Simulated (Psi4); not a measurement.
# M06-2X/def2-SVP run of C2H3F3 (1,1,2-trifluoroethane)

What is the vertical ionisation energy of C2H3F3 (1,1,2-trifluoroethane) at M06-2X/def2-SVP? 

The results are computed with Psi4 1.11.

3 further runs of the same task are left out: 3 set aside as unsound or not needed.

## Step 1: The structure to begin with

C2H3F3: 8 atoms, total charge 0, spin state singlet. SMILES: `FCC(F)F`. Geometry: relaxed at PBE0-D4/def2-TZVP. This is one conformer, not always the lowest.

Bond lengths: F1–C2 1.372 Å, C2–C3 1.509 Å, C3–F4 1.352 Å, C3–F5 1.356 Å, C2–H6 1.093 Å, C2–H7 1.093 Å, C3–H8 1.095 Å. Some angles: F1–C2–C3 109.3°, C2–C3–F4 110.4°, C2–C3–F5 108.3°, F4–C3–F5 107.9°, F1–C2–H6 109.4°, F1–C2–H7 109.2°, C3–C2–H6 109.5°, C3–C2–H7 109.4°, C2–C3–H8 113.0°, F4–C3–H8 108.2°.

## Step 2: Energy and gradient at M06-2X/def2-SVP

job.py

```python
import psi4

psi4.set_memory(1600000000)
psi4.set_num_threads(1)
psi4.core.set_output_file('run.log', False)

geom = psi4.geometry("""
0 1
F     -2.15957902    -1.28690349     2.19794046
C     -0.35564646     0.36868557     1.34510706
C      0.32673365    -0.28799426    -1.34416219
F      1.55751227    -2.52429616    -1.42957781
F      1.91183592     1.51858391    -2.23403422
H      1.32602082     0.22468844     2.53695732
H     -1.11210382     2.28940320     1.41219233
H     -1.32054062    -0.41007057    -2.58986965
units bohr
symmetry c1
""")

options = {'puream': True, 'e_convergence': 1e-09, 'd_convergence': 1e-08, 'scf_type': 'pk', 'dft_radial_points': 99, 'dft_spherical_points': 590}
psi4.set_options(options)

E, wfn = psi4.gradient("m06-2x/def2-SVP", return_wfn=True)
psi4.oeprop(wfn, "LOWDIN_CHARGES", "QUADRUPOLE", "DIPOLE", title="M06-2X")
print('gradient / Eh bohr^-1')
print(E.np.round(6))
print(f'energy = {wfn.energy():.10f} Eh')
for k, v in sorted(psi4.core.scalar_variables().items()):
    print(f'{k:45s} {v:18.10f}')
```

Command:

```console
$ python job.py
```

run.log:

```text
[...]
  Running in c1 symmetry.
[...]
  Nuclear repulsion =  191.359785649963328
[...]
  Multiplicity = 1
[...]
  Nalpha       = 21
  Nbeta        = 21
[...]
    Number of basis functions: 85
[...]
   @RKS iter   1:  -377.04812786995956   -3.57509e-01   4.44542e-03 ADIIS/DIIS
[...]
   @RKS iter  12:  -377.10459813162839   -1.36424e-12   2.64087e-09 DIIS
[...]
    Orbital Energies [Eh]
    ---------------------
    Doubly Occupied:
       1A    -25.265216     2A    -25.260660     3A    -25.246937
       4A    -10.721223     5A    -10.646728     6A     -1.387584
       7A     -1.331590     8A     -1.321382     9A     -0.872454
      10A     -0.752422    11A     -0.662746    12A     -0.650010
      13A     -0.634985    14A     -0.586955    15A     -0.582361
      16A     -0.529964    17A     -0.529058    18A     -0.502183
      19A     -0.482194    20A     -0.441532    21A     -0.413368
[...]
  @RKS Final Energy:  -377.10459813162839
   => Energetics <=
    Nuclear Repulsion Energy =            191.3597856499633281
    One-Electron Energy =                -902.1665521383027908
    Two-Electron Energy =                 354.4757627080965676
    DFT Exchange-Correlation Energy =     -20.7735943513855048
    Empirical Dispersion Energy =           0.0000000000000000
    VV10 Nonlocal Energy =                  0.0000000000000000
    Total Energy =                       -377.1045981316283928
[...]
  -Total Gradient:
     Atom            X                  Y                   Z
    ------   -----------------  -----------------  -----------------
       1       -0.004004450224    -0.002507356381     0.003058908618
       2        0.007481710997     0.007307078712    -0.001147215844
       3       -0.009217313847     0.001159293611     0.001837493187
       4        0.002461757411    -0.004211952119    -0.001671303502
       5        0.003129917455     0.003080226804    -0.002487254722
       6       -0.004513963649    -0.000146554648    -0.001497446962
       7        0.000597540430    -0.004536195348     0.000366814683
       8        0.004057176979    -0.000086269475     0.001627794208
[...]
 Multipole Moments:
 ------------------------------------------------------------------------------------
     Multipole            Electronic (a.u.)      Nuclear  (a.u.)        Total (a.u.)
 ------------------------------------------------------------------------------------
 L = 1.  Multiply by 2.5417464519 to convert [e a0] to [Debye]
 Dipole X            :          0.9584193           -1.2002167           -0.2417974
 Dipole Y            :         -1.6321741            2.1837562            0.5515821
 Dipole Z            :         -1.3208150            1.4030447            0.0822297
 Magnitude           :                                                    0.6078409
 L = 2.  Multiply by 1.3450342976 to convert [e a0^2] to [Debye ang]
 Quadrupole XX       :       -121.6248956          100.2464384          -21.3784572
 Quadrupole XY       :        -18.1592213           17.1518644           -1.0073569
[...]
```

The script printed:

```text
gradient / Eh bohr^-1
[[-4.004e-03 -2.507e-03  3.059e-03]
 [ 7.482e-03  7.307e-03 -1.147e-03]
 [-9.217e-03  1.159e-03  1.837e-03]
 [ 2.462e-03 -4.212e-03 -1.671e-03]
 [ 3.130e-03  3.080e-03 -2.487e-03]
 [-4.514e-03 -1.470e-04 -1.497e-03]
 [ 5.980e-04 -4.536e-03  3.670e-04]
 [ 4.057e-03 -8.600e-05  1.628e-03]]
energy = -377.1045981316 Eh
CURRENT ENERGY                                   -377.1045981316
CURRENT REFERENCE ENERGY                         -377.1045981316
DD SOLVATION ENERGY                                 0.0000000000
DFT FUNCTIONAL TOTAL ENERGY                      -377.1045981316
DFT TOTAL ENERGY                                 -377.1045981316
DFT VV10 ENERGY                                     0.0000000000
DFT XC ENERGY                                     -20.7735943514
GRID ELECTRONS ALPHA                               20.9999999974
GRID ELECTRONS BETA                                20.9999999974
GRID ELECTRONS TOTAL                               41.9999999947
NUCLEAR REPULSION ENERGY                          191.3597856500
ONE-ELECTRON ENERGY                              -902.1665521383
PCM POLARIZATION ENERGY                             0.0000000000
PE ENERGY                                           0.0000000000
SCF ITERATION ENERGY                             -377.1045981316
SCF ITERATIONS                                     12.0000000000
SCF TOTAL ENERGY                                 -377.1045981316
TWO-ELECTRON ENERGY                               354.4757627081
XC GRID RADIAL POINTS                              99.0000000000
XC GRID SPHERICAL POINTS                          590.0000000000
XC GRID TOTAL POINTS                           443409.0000000000
```

Run time: 45 s. Hardware: 1 thread of Intel Xeon at 2.70GHz, shared host; peak memory 0.9 GiB.

## Step 3: The doublet cation: the energy at UM06-2X/def2-SVP

job.json

```json
{
  "schema_name": "qcschema_input",
  "schema_version": 1,
  "molecule": {
    "schema_name": "qcschema_molecule",
    "schema_version": 2,
    "symbols": ["F", "C", "C", "F", "F", "H", "H", "H"],
    "geometry": [-2.15957902, -1.28690349, 2.19794046, -0.35564646, 0.36868557, 1.34510706, 0.32673365, -0.28799426, -1.34416219, 1.55751227, -2.52429616, -1.42957781, 1.91183592, 1.51858391, -2.23403422, 1.32602082, 0.22468844, 2.53695732, -1.11210382, 2.2894032, 1.41219233, -1.32054062, -0.41007057, -2.58986965],
    "molecular_charge": 1,
    "molecular_multiplicity": 2,
    "fix_symmetry": "c1"
  },
  "driver": "energy",
  "model": {
    "method": "m06-2x",
    "basis": "def2-SVP"
  },
  "keywords": {
    "reference": "uks",
    "puream": true,
    "e_convergence": 1e-09,
    "d_convergence": 1e-08,
    "scf_type": "pk",
    "dft_radial_points": 99,
    "dft_spherical_points": 590,
    "maxiter": 100,
    "scf_properties": ["MAYER_INDICES", "LOWDIN_CHARGES", "QUADRUPOLE"]
  }
}
```

Command:

```console
$ psi4 --qcschema job.json -n 1 --memory 1600MB
```

stdout:

```text
[...]
  Running in c1 symmetry.
[...]
  Nuclear repulsion =  191.359785649963328
[...]
  Multiplicity = 2
[...]
  Nalpha       = 21
  Nbeta        = 20
[...]
    Number of basis functions: 85
[...]
   @UKS iter   1:  -376.58916040236454    1.01459e-01   3.87370e-03 DIIS/ADIIS
[...]
   @UKS iter  20:  -376.63830820591556   -3.63798e-12   5.09129e-09 DIIS
[...]
   @S^2 Observed:                7.544420026E-01
[...]
    Orbital Energies [Eh]
    ---------------------
    Alpha Occupied:
       1A    -25.573276     2A    -25.569975     3A    -25.559932
       4A    -11.045268     5A    -10.954414     6A     -1.686522
       7A     -1.630769     8A     -1.619137     9A     -1.185956
      10A     -1.044477    11A     -0.960118    12A     -0.941123
      13A     -0.933633    14A     -0.875100    15A     -0.871885
      16A     -0.830602    17A     -0.824561    18A     -0.790296
      19A     -0.781579    20A     -0.728355    21A     -0.724440
    Alpha Virtual:
      22A     -0.160431    23A     -0.118425    24A     -0.101003
      25A     -0.070472    26A     -0.045439    27A     -0.017330
[...]
  @UKS Final Energy:  -376.63830820591556
   => Energetics <=
    Nuclear Repulsion Energy =            191.3597856499633281
    One-Electron Energy =                -889.8837696174272196
    Two-Electron Energy =                 342.4356426490956551
    DFT Exchange-Correlation Energy =     -20.5499668875473205
    Empirical Dispersion Energy =           0.0000000000000000
    VV10 Nonlocal Energy =                  0.0000000000000000
    Total Energy =                       -376.6383082059155640
[...]
 Multipole Moments:
 ------------------------------------------------------------------------------------
     Multipole            Electronic (a.u.)      Nuclear  (a.u.)        Total (a.u.)
 ------------------------------------------------------------------------------------
 L = 1.  Multiply by 2.5417464519 to convert [e a0] to [Debye]
 Dipole X            :          0.6992811           -1.2002167           -0.5009356
 Dipole Y            :         -1.3616864            2.1837562            0.8220699
 Dipole Z            :         -1.1575277            1.4030447            0.2455171
 Magnitude           :                                                    0.9934858
 L = 2.  Multiply by 1.3450342976 to convert [e a0^2] to [Debye ang]
 Quadrupole XX       :       -117.6739967          100.2464384          -17.4275584
 Quadrupole XY       :        -17.9961582           17.1518644           -0.8442938
[...]
```

The result, in JSON:

```text
{
 "driver": "energy",
 "model": {
  "method": "m06-2x",
  "basis": "def2-SVP"
 },
 "success": true,
 "return_result": -376.63830820591556,
 "properties": {
  "calcinfo_nbasis": 85,
  "calcinfo_nmo": 85,
  "calcinfo_nalpha": 21,
  "calcinfo_nbeta": 20,
  "calcinfo_natom": 8,
  "nuclear_repulsion_energy": 191.35978564996333,
  "return_energy": -376.63830820591556,
  "scf_one_electron_energy": -889.8837696174272,
  "scf_two_electron_energy": 342.43564264909566,
  "scf_xc_energy": -20.54996688754732,
  "scf_dipole_moment": [-0.5009355879881976, 0.822069889742292, 0.24551706721698996],
  "scf_total_energy": -376.63830820591556,
  "scf_iterations": 20
 }
}
```

Wall time 90 s (1 thread of Intel Xeon at 2.70GHz, shared host); peak memory 0.9 GiB.

## Step 4: Outcome

At M06-2X/def2-SVP:

| quantity | value |
| --- | --- |
| singlet C2H3F3: total energy | -377.10460 Eh |
| singlet C2H3F3: dipole moment | 1.54 D |
| singlet C2H3F3: HOMO energy | -11.25 eV |
| singlet C2H3F3: LUMO energy | 2.99 eV |
| singlet C2H3F3: HOMO–LUMO gap | 14.24 eV |
| singlet C2H3F3: largest force on an atom | 0.541 eV/Å |
| doublet cation: total energy | -376.63831 Eh |
| doublet cation: HOMO energy (highest over α and β) | -19.48 eV |
| doublet cation: LUMO energy (lowest over α and β) | -14.19 eV |
| doublet cation: ⟨S²⟩ | 0.754 |
| vertical ionisation energy (to the doublet cation) | 12.688 eV |

What this shows: Removing an electron at fixed nuclei costs 12.69 eV (1224 kJ/mol). The largest force (singlet C2H3F3) is 0.54 eV/Å: the shape isn't a stationary point for this species at this level. The negative HOMO energy of the first species, 11.25 eV, lies 1.44 eV below that difference.
